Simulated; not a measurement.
The input, for the program:

```yaml
crystal:
  periodic: [false, false, false]
  atoms:
    - {symbol: C, position_ang: [0.000000, 0.000000, -0.413430]}
    - {symbol: Na, position_ang: [0.000000, 0.000000, 1.945743]}
    - {symbol: H, position_ang: [0.000000, 0.000000, -1.532313]}
basis:
  gaussian: {orbitals: x2c-TZVPPall}
magnetization: {spin_polarized: false}
correlation: {method: bccd, electrons: outside_noble_gas}
output: {forces: true}
```

```sh
$ dft run in.yaml --threads 1 --pin off --events-out ev --progress --plain --max-ram 2393MiB
```

Problem. Roughly how long does this take on 1 thread of Intel Xeon, shared host, and how much host memory?

Solution. 5.5 s wall and 0.29 GiB.

```
563 factors; integrals over basis functions are off by at most 8.9e-4 eV
mean field evaluation 1: about -5450.7866 eV, gradient 1.7e1 eV
mean field evaluation 2: about -5450.7867 eV, gradient 1.7e1 eV
mean field evaluation 4: about -5451.7306 eV, gradient 1.3e0 eV
mean field evaluation 8: about -5451.7426 eV, gradient 1.6e-3 eV
mean field evaluation 16: about -5448.3681 eV, gradient 2.0e1 eV
mean field evaluation 32: about -5451.7416 eV, gradient 3.0e-1 eV
mean field -5451.74259706 eV, -200.3478451182 hartree, gradient 3.2e-6 eV, S^2 0.000000; 2 other end points of the search recorded, 0 dependent functions left out; unrestricted orbitals would lower it
mean field evaluation 64: about -5451.7379 eV, gradient 5.3e-1 eV
unrestricted determinant -5453.13947243 eV, -200.3991793410 hartree, S^2 1.0137
6 core orbitals not correlated: weight in the atoms' cores, before any rotation towards them, 1.000 or more for the frozen orbitals, at most 0.000 for the correlated occupied ones
reference -5451.74259706 eV, -200.3478451182 hartree; 3, 3 occupied and 68, 68 virtual orbitals, 563 factors
second order -3.90588700 eV of doubles, -0.00000000 eV of singles
cycle   1  -4.30641689 eV  change   -4.0e-1 eV  update   5.7e-2
cycle   2  -4.45566109 eV  change   -1.5e-1 eV  update   2.7e-2
cycle   3  -4.50736171 eV  change   -5.2e-2 eV  update   1.8e-2
cycle   4  -4.51679068 eV  change   -9.4e-3 eV  update   1.3e-2
cycle   5  -4.52317968 eV  change   -6.4e-3 eV  update   1.0e-2
cycle   6  -4.53404505 eV  change   -1.1e-2 eV  update   7.4e-3
cycle   7  -4.54120284 eV  change   -7.2e-3 eV  update   4.6e-3
cycle   8  -4.54578019 eV  change   -4.6e-3 eV  update   2.1e-3
cycle   9  -4.54616328 eV  change   -3.8e-4 eV  update   7.7e-4
cycle  10  -4.54599934 eV  change    1.6e-4 eV  update   3.0e-4
cycle  11  -4.54603781 eV  change   -3.8e-5 eV  update   1.4e-4
cycle  12  -4.54606060 eV  change   -2.3e-5 eV  update   6.0e-5
cycle  13  -4.54608831 eV  change   -2.8e-5 eV  update   3.3e-5
cycle  14  -4.54609981 eV  change   -1.2e-5 eV  update   1.7e-5
cycle  15  -4.54609834 eV  change    1.5e-6 eV  update   8.3e-6
cycle  16  -4.54609776 eV  change    5.8e-7 eV  update   4.5e-6
cycle  17  -4.54609702 eV  change    7.4e-7 eV  update   2.5e-6
cycle  18  -4.54609693 eV  change    9.9e-8 eV  update   1.5e-6
the calculation of the forces begins
Total energy: -5456.28869399 eV, -200.5149110988 hartree
Relativity: scalar
Atom 0 at     0.000000     0.000000    -0.413430 Å, force     0.000000     0.000000     0.186952 eV/Å
Atom 1 at     0.000000     0.000000     1.945743 Å, force    -0.000000    -0.000000    -0.767906 eV/Å
Atom 2 at     0.000000     0.000000    -1.532313 Å, force     0.000000    -0.000000     0.580954 eV/Å
Dipole moment:    -0.000000    -0.000000     1.562400 e Å
```

Forces (eV/Å):
```
C    0.000  0.000  0.187
Na   0.000  0.000 -0.768
H    0.000  0.000  0.581
```
